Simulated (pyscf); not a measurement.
PySCF, gas phase, ωB97X-D3(BJ)/def2-SVP geometries.

Question: O=Ru(=O)(=O)=O (SMILES [O]=[Ru](=[O])(=[O])=[O]) + CH₄ (SMILES C) → H₃C–O–Ru(=O)(=O)–OH (SMILES C[O][Ru](=[O])(=[O])[OH]) [singlet]
Surface: singlet. Broken: C–H. Formed: H–O, C–O. Give ΔE‡ and ΔE from ωB97X-D3(BJ)/def2-TZVP, relative to the separated reactants.

Answer: ΔE‡ = 135.1 kJ/mol, ΔE = -200.3 kJ/mol. ωB97M-D3(BJ)/def2-TZVP gives 129.4 kJ/mol and -204.4 kJ/mol. Zero-point energy shifts the barrier by -5.0 kJ/mol. It is an addition across a multiple bond or ene-type step, with an imaginary mode of 1351i cm⁻¹. On the product side the descent ends in another minimum, of other shape or electronic state, 37.4 kJ/mol over the lowest minimum found and 298.1 kJ/mol under the saddle at ωB97X-D3(BJ). The other spin state of H₃C–O–Ru(=O)(=O)–OH [singlet] is not in these data. One saddle was located; it need not be the lowest between these sides. Elements past Kr carry the def2 core potentials, without spin-orbit coupling.
